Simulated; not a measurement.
Input file:

```yaml
crystal:
  periodic: [false, false, false]
  atoms:
    - {symbol: Al, position_ang: [0.000000, 0.000000, 1.617200]}
    - {symbol: C, position_ang: [0.000000, 0.000000, -0.229400]}
    - {symbol: O, position_ang: [0.000000, 0.000000, -1.387800]}
basis:
  gaussian: {orbitals: 6-31G}
magnetization: {spin_polarized: false, initial_magnetization: 1}
hamiltonian: {xc: pbe}
correlation: {method: fic_mrcisd_q, electrons: valence, active_space: {window: {electrons: 3, orbitals: 3}}}
scf: {lower_state_search: off}
```

```sh
$ dft run in.yaml --threads 1 --pin off --events-out ev --progress --plain --max-ram 2393MiB
```

**Question.** One thing in this input was set wrong on purpose, beside settings that are merely unusual. What is the gravest fault, and what does the program do?

**Answer.** Active space on a functional. How the run ends: refused.
```
Error: invalid value for `correlation.active_space`: it starts from restricted Hartree–Fock orbitals; set hamiltonian.xc: hf without magnetization.spin_polarized
```

Timing: the calculation behind this (3 atoms in its input) lasted 0.03 s of wall time on one thread of Arm Neoverse V2. The host was shared with other jobs. The program was a development build.
